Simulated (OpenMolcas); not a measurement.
**One shape, several levels: AlH3O (SMILES [OH][AlH2])**

We compute a comparison of 3 runs (HF/STO-3G, PBE/STO-3G, PBE0/STO-3G) of AlH3O. 

The calculation is run with OpenMolcas 26.06.

### Step 1. The system as given

AlH3O has 5 atoms, charge 0, and is taken as a singlet. SMILES: `[OH][AlH2]`. The O1–H3 distance was set to 1.897 Å, away from the relaxed value. At this shape the atoms don't form one bonded unit as the SMILES string has it.

Bond lengths: O1–Al2 1.635 Å, Al2–H4 1.531 Å, Al2–H5 1.531 Å. Angles: O1–Al2–H4 120.1°, O1–Al2–H5 119.9°, H4–Al2–H5 120.0°.

### Step 2. A single-point energy at HF/STO-3G (run 1)

File calc.input:

```
* AlH3O Hartree-Fock
>>> EXPORT MOLCAS_PRINT=2

&GATEWAY
  BASLIB=$CurrDir
  BASISSET
  O.STO-3G....
  O1 0.062636 -0.115128 0.072378 angstrom
  End of Basis
  BASISSET
  Al.STO-3G....
  Al2 -0.633474 1.136412 -0.717392 angstrom
  End of Basis
  BASISSET
  H.STO-3G....
  H3 0.871080 -1.565960 0.987920 angstrom
  H4 -1.550374 0.873442 -1.915082 angstrom
  H5 -0.366714 2.572842 -0.258872 angstrom
  End of Basis

&SEWARD

&SCF
  THRESHOLDS=1e-10 1e-07 1e-07 1e-05
  PRORBITALS=1 1
```

The basis set STO-3G is read from a file made from the Basis Set Exchange's data (not shown).

Command:

```
$ export MOLCAS_MEM=1860
$ pymolcas calc.input > calc.log
```

The log of the run:

```text
--- Start Module: gateway ---
[...]
--- Stop Module: gateway /rc=_RC_ALL_IS_WELL_ ---
--- Start Module: seward ---
[...]
      Basis functions           17
--- Stop Module: seward /rc=_RC_ALL_IS_WELL_ ---
--- Start Module: scf ---
[...]
       Convergence after  19 Iterations
[...]
::    Total SCF energy                               -314.2943780786
[...]
      Total spin, S                                     0.0000000000
[...]
      Total electronic charge=   24.000000
      Total            charge=   -0.000000
[...]
      Dipole Moment (debye):
      Origin of the operator (angstrom)=   -0.3727    0.6677   -0.4216
                   X=  1.1611E-01               Y= -2.1722E-01               Z=  1.3331E-01           Total=  2.8007E-01
      Quadrupole Moment (debye*angstrom):
[...]
--- Stop Module: scf /rc=_RC_ALL_IS_WELL_ ---
[...]
```

Wall time 1.2 s (1 thread of AMD EPYC 9R45 (Zen 5), shared host); peak memory 0.37 GiB.

### Step 3. The energy at PBE/STO-3G (run 2)

File calc.input:

```
>>> EXPORT MOLCAS_PRINT=2

&GATEWAY
 BASLIB=$CurrDir
 BASISSET
 O.STO-3G....
 O1 0.062636 -0.115128 0.072378 angstrom
 End of Basis
 BASISSET
 Al.STO-3G....
 Al2 -0.633474 1.136412 -0.717392 angstrom
 End of Basis
 BASISSET
 H.STO-3G....
 H3 0.871080 -1.565960 0.987920 angstrom
 H4 -1.550374 0.873442 -1.915082 angstrom
 H5 -0.366714 2.572842 -0.258872 angstrom
 End of Basis

&SEWARD
 GRIDINPUT
 Grid=UltraFine
 End of Grid

&SCF
 KSDFT=PBE
 THRESHOLDS=1e-10 1e-07 1e-07 1e-05
 PRORBITALS=1 1
```

The basis set STO-3G is read from a file made from the Basis Set Exchange's data (not shown).

Command:

```
$ export MOLCAS_MEM=1860
$ pymolcas calc.input > calc.log
```

The log of the run:

```text
--- Start Module: gateway ---
[...]
--- Stop Module: gateway /rc=_RC_ALL_IS_WELL_ ---
--- Start Module: seward ---
[...]
      Basis functions           17
--- Stop Module: seward /rc=_RC_ALL_IS_WELL_ ---
--- Start Module: scf ---
[...]
       Convergence after  28 Iterations
[...]
::    Total KS-DFT energy                            -315.0175918066
[...]
      Total spin, S                                     0.0000000000
[...]
      Total electronic charge=   24.000000
      Total            charge=   -0.000000
[...]
      Dipole Moment (debye):
      Origin of the operator (angstrom)=   -0.3727    0.6677   -0.4216
                   X= -4.2762E+00               Y=  7.6691E+00               Z= -4.8421E+00           Total=  1.0027E+01
      Quadrupole Moment (debye*angstrom):
[...]
--- Stop Module: scf /rc=_RC_ALL_IS_WELL_ ---
[...]
```

It took 4.5 s on 1 thread of AMD EPYC 9R45 (Zen 5), shared host; peak memory 0.37 GiB.

### Step 4. The energy at PBE0/STO-3G (run 3)

File calc.input:

```
* AlH3O Kohn-Sham DFT

&GATEWAY
 BasLib
 $CurrDir
 BasisSet
 O.STO-3G....
 O1 0.062636 -0.115128 0.072378 angstrom
 End of Basis
 BasisSet
 Al.STO-3G....
 Al2 -0.633474 1.136412 -0.717392 angstrom
 End of Basis
 BasisSet
 H.STO-3G....
 H3 0.871080 -1.565960 0.987920 angstrom
 H4 -1.550374 0.873442 -1.915082 angstrom
 H5 -0.366714 2.572842 -0.258872 angstrom
 End of Basis

&SEWARD
 GridInput
 Grid=UltraFine
 End of Grid

&SCF
 KSDFT
 PBE0
 Thresholds
 1e-10 1e-07 1e-07 1e-05
 PrOrbitals
 1 1
```

The basis set STO-3G is read from a file made from the Basis Set Exchange's data (not shown).

Command:

```
$ export MOLCAS_MEM=1860
$ pymolcas calc.input > calc.log
```

The log of the run:

```text
--- Start Module: gateway ---
[...]
--- Stop Module: gateway /rc=_RC_ALL_IS_WELL_ ---
--- Start Module: seward ---
[...]
      Basis functions           17
--- Stop Module: seward /rc=_RC_ALL_IS_WELL_ ---
--- Start Module: scf ---
[...]
       Convergence after  19 Iterations
[...]
::    Total KS-DFT energy                            -315.0400377434
[...]
      Total spin, S                                     0.0000000000
[...]
      Total electronic charge=   24.000000
      Total            charge=   -0.000000
[...]
      Dipole Moment (debye):
      Origin of the operator (angstrom)=   -0.3727    0.6677   -0.4216
                   X=  4.1284E-01               Y= -7.4888E-01               Z=  4.6955E-01           Total=  9.7557E-01
      Quadrupole Moment (debye*angstrom):
[...]
--- Stop Module: scf /rc=_RC_ALL_IS_WELL_ ---
[...]
```

It took 3.9 s on 1 thread of AMD EPYC 9R45 (Zen 5), shared host; peak memory 0.37 GiB.

### Step 5. Overview of the runs

```
run        level  integration grid  energy (Eh)  dipole moment (D)  HOMO energy (eV)  LUMO energy (eV)  wall time
  1    HF/STO-3G                 –  -314.294378               0.28             -7.65              3.50      1.2 s
  2   PBE/STO-3G         UltraFine  -315.017592              10.03             -2.08             -1.12      4.5 s
  3  PBE0/STO-3G         UltraFine  -315.040038               0.98             -2.95             -0.95      3.9 s
```

### Step 6. Results

| quantity | value |
| --- | --- |
| run 3: total energy | -315.04004 Eh |
| run 3: dipole moment | 0.98 D |
| run 3: HOMO energy | -2.95 eV |
| run 3: LUMO energy | -0.95 eV |
| run 3: HOMO–LUMO gap | 1.99 eV |

**Reading.** The dipole moment runs from 0.28 D (HF/STO-3G) to 10.03 D (PBE/STO-3G). A spread this wide suggests that the runs stand on different electronic states. The HOMO–LUMO gap runs from 0.96 eV (PBE/STO-3G) to 11.16 eV (HF/STO-3G). Exact exchange widens orbital gaps. Totals of different functionals can't be ranked against each other. In runs 1, 2, 3 the basis is minimal, so dipoles, gaps and forces are rough. All runs together took 9.7 s, the longest 4.5 s.
